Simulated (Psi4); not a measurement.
# MP3/cc-pVDZ run of C2H7N (ethanamine)

What is the vertical ionisation energy of C2H7N (ethanamine) at MP3/cc-pVDZ? 

Program for the calculation: Psi4 1.11.

### 1 The structure to begin with

C2H7N: 10 atoms, total charge 0, spin state singlet. As SMILES, `CCN`. The coordinates come from a PBE0-D4/def2-TZVP relaxation. This is one conformer, not always the lowest.

Bond lengths: C1–C2 1.521 Å, C2–N3 1.454 Å, C1–H4 1.094 Å, C1–H5 1.094 Å, C1–H6 1.094 Å, C2–H7 1.095 Å, C2–H8 1.095 Å, N3–H9 1.013 Å, N3–H10 1.013 Å. Some angles: C1–C2–N3 115.8°, C1–C2–H7 109.6°, C1–C2–H8 109.6°, N3–C2–H7 107.7°, N3–C2–H8 107.7°, C2–C1–H4 111.5°, C2–C1–H5 110.9°, C2–C1–H6 110.9°, C2–N3–H9 110.3°, C2–N3–H10 110.3°.

### 2 A single-point energy at MP3/cc-pVDZ

File job.inp:

```
memory 1.6 GB

molecule molecule1 {
  0 1
  C
  C 1 r2
  N 2 r3 1 a3
  H 1 r4 2 a4 3 d4
  H 1 r5 4 a5 2 d5
  H 1 r6 4 a6 5 d6
  H 2 r7 3 a7 1 d7
  H 2 r8 7 a8 3 d8
  H 3 r9 2 a9 7 d9
  H 3 r10 9 a10 2 d10

  r2 = 1.521228
  r3 = 1.453777
  a3 = 115.76792
  r4 = 1.093979
  a4 = 111.48339
  d4 = 179.99521
  r5 = 1.094086
  a5 = 107.80207
  d5 = 121.97228
  r6 = 1.094058
  a6 = 107.8088
  d6 = 116.05127
  r7 = 1.09472
  a7 = 107.74743
  d7 = 123.10853
  r8 = 1.094747
  a8 = 105.83593
  d8 = -115.05454
  r9 = 1.013397
  a9 = 110.29871
  d9 = -178.19033
  r10 = 1.013255
  a10 = 106.51404
  d10 = 119.70509
  symmetry c1
  no_reorient
  no_com
}

set {
  basis           cc-pVDZ
  reference       rhf
  puream          true
  e_convergence   1e-09
  d_convergence   1e-08
  scf_type        pk
  num_frozen_docc 3
  mp_type         conv
}

energy('mp3')
print_variables()
```

Launch:

```sh
$ psi4 -n 1 job.inp job.out
```

job.out, cut to the lines that bear on the results:

```text
[...]
  Running in c1 symmetry.
[...]
  Nuclear repulsion =   83.057806333924390
[...]
  Multiplicity = 1
[...]
  Nalpha       = 13
  Nbeta        = 13
[...]
    Number of basis functions: 77
[...]
   @RHF iter   1:  -134.14751129207602   -4.90501e-01   5.65288e-03 ADIIS/DIIS
[...]
   @RHF iter  11:  -134.26242077648925   -1.36140e-11   8.09481e-09 DIIS
[...]
    Orbital Energies [Eh]
    ---------------------
    Doubly Occupied:
       1A    -15.534629     2A    -11.247307     3A    -11.218268
       4A     -1.174179     5A     -0.985803     6A     -0.827035
       7A     -0.667674     8A     -0.595244     9A     -0.565650
      10A     -0.563411    11A     -0.502776    12A     -0.477530
      13A     -0.382487
[...]
  @RHF Final Energy:  -134.26242077648925
   => Energetics <=
    Nuclear Repulsion Energy =             83.0578063339243897
    One-Electron Energy =                -345.1564684903921716
    Two-Electron Energy =                 127.8362413799785031
    Total Energy =                       -134.2624207764892503
[...]
 Multipole Moments:
 ------------------------------------------------------------------------------------
     Multipole            Electronic (a.u.)      Nuclear  (a.u.)        Total (a.u.)
 ------------------------------------------------------------------------------------
 L = 1.  Multiply by 2.5417464519 to convert [e a0] to [Debye]
 Dipole X            :         -0.0000883            0.0001532            0.0000649
 Dipole Y            :         -0.7087767            0.6218665           -0.0869102
 Dipole Z            :          1.5527053           -2.0566907           -0.5039854
 Magnitude           :                                                    0.5114242
[...]
	SCS-MP2 Total Energy (a.u.)        :  -134.73169399361629
	SOS-MP2 Total Energy (a.u.)        :  -134.73212188012101
[...]
	SOS-PI-MP2 Total Energy (a.u.)     :  -134.76825273424652
[...]
	MP2 Total Energy (a.u.)            :  -134.73083822060690
[...]
	SCS-MP3 Total Energy (a.u.)        :  -134.74101000004444
[...]
	MP3 Total Energy (a.u.)            :  -134.76810224631947
[...]
```

Wall time 6.3 s (1 thread of Intel Xeon Platinum 8488C (Sapphire Rapids), shared host); peak memory 0.49 GiB.

### 3 The doublet cation, same level

File job.in:

```
memory 1600 mb

molecule mol {
  1 2
  C
  C 1 r2
  N 2 r3 1 a3
  H 1 r4 2 a4 3 d4
  H 1 r5 4 a5 2 d5
  H 1 r6 4 a6 5 d6
  H 2 r7 3 a7 1 d7
  H 2 r8 7 a8 3 d8
  H 3 r9 2 a9 7 d9
  H 3 r10 9 a10 2 d10

  r2 = 1.521228
  r3 = 1.453777
  a3 = 115.76792
  r4 = 1.093979
  a4 = 111.48339
  d4 = 179.99521
  r5 = 1.094086
  a5 = 107.80207
  d5 = 121.97228
  r6 = 1.094058
  a6 = 107.8088
  d6 = 116.05127
  r7 = 1.09472
  a7 = 107.74743
  d7 = 123.10853
  r8 = 1.094747
  a8 = 105.83593
  d8 = -115.05454
  r9 = 1.013397
  a9 = 110.29871
  d9 = -178.19033
  r10 = 1.013255
  a10 = 106.51404
  d10 = 119.70509
  units angstrom
  symmetry c1
  no_reorient
  no_com
}

set basis cc-pVDZ
set reference uhf
set puream true
set e_convergence 1e-09
set d_convergence 1e-08
set scf_type pk
set num_frozen_docc 3
set maxiter 200
set mp_type conv

energy('mp3')
print_variables()
```

Launch:

```sh
$ psi4 -n 1 job.in job.out
```

job.out, cut to the lines that bear on the results:

```text
[...]
  Running in c1 symmetry.
[...]
  Nuclear repulsion =   83.057806333924390
[...]
  Multiplicity = 2
[...]
  Nalpha       = 13
  Nbeta        = 12
[...]
    Number of basis functions: 77
[...]
   @UHF iter   1:  -133.87278010242778   -2.15770e-01   4.21172e-03 ADIIS/DIIS
[...]
   @UHF iter  16:  -133.96430187159314   -1.93268e-12   4.38142e-09 DIIS
[...]
   @S^2 Observed:                7.607745851E-01
[...]
  @UHF Final Energy:  -133.96430187159314
   => Energetics <=
    Nuclear Repulsion Energy =             83.0578063339243897
    One-Electron Energy =                -337.8636674449086286
    Two-Electron Energy =                 120.8415592393911027
    Total Energy =                       -133.9643018715931362
  UHF NO Occupations:
  HONO-2 :   11  A 1.9985642
  HONO-1 :   12  A 1.9979706
[...]
 Multipole Moments:
 ------------------------------------------------------------------------------------
     Multipole            Electronic (a.u.)      Nuclear  (a.u.)        Total (a.u.)
 ------------------------------------------------------------------------------------
 L = 1.  Multiply by 2.5417464519 to convert [e a0] to [Debye]
 Dipole X            :         -0.0000304            0.0001532            0.0001229
 Dipole Y            :         -1.5917687            0.6218665           -0.9699021
 Dipole Z            :          2.6202574           -2.0566907            0.5635667
 Magnitude           :                                                    1.1217476
[...]
	SCS-MP2 Total Energy (a.u.)        :  -134.39253689470164
	SOS-MP2 Total Energy (a.u.)        :  -134.39366976552944
[...]
	SOS-PI-MP2 Total Energy (a.u.)     :  -134.42669806506299
[...]
	MP2 Total Energy (a.u.)            :  -134.39027115304611
[...]
	SCS-MP3 Total Energy (a.u.)        :  -134.40278763189451
[...]
	MP3 Total Energy (a.u.)            :  -134.43127410181762
[...]
```

It took 9 s on 1 thread of Intel Xeon Platinum 8488C (Sapphire Rapids), shared host; peak memory 0.5 GiB.

### 4 Outcome

At MP3/cc-pVDZ, 3 core orbitals frozen:

```
                                                                  quantity          value
                                               singlet C2H7N: total energy  -134.76810 Eh
                        singlet C2H7N: HOMO energy (Hartree–Fock orbitals)      -10.41 eV
                        singlet C2H7N: LUMO energy (Hartree–Fock orbitals)        4.92 eV
                      singlet C2H7N: HOMO–LUMO gap (Hartree–Fock orbitals)       15.33 eV
                singlet C2H7N: correlation energy (3 core orbitals frozen)     -505.7 mEh
                                              doublet cation: total energy  -134.43127 Eh
doublet cation: HOMO energy (Hartree–Fock orbitals) (highest over α and β)      -19.14 eV
 doublet cation: LUMO energy (Hartree–Fock orbitals) (lowest over α and β)       -5.99 eV
               doublet cation: correlation energy (3 core orbitals frozen)     -467.0 mEh
                         doublet cation: ⟨S²⟩ of the reference determinant          0.761
                        vertical ionisation energy (to the doublet cation)       9.166 eV
```

What this shows: Removing an electron at fixed nuclei costs 9.17 eV (211 kcal/mol).
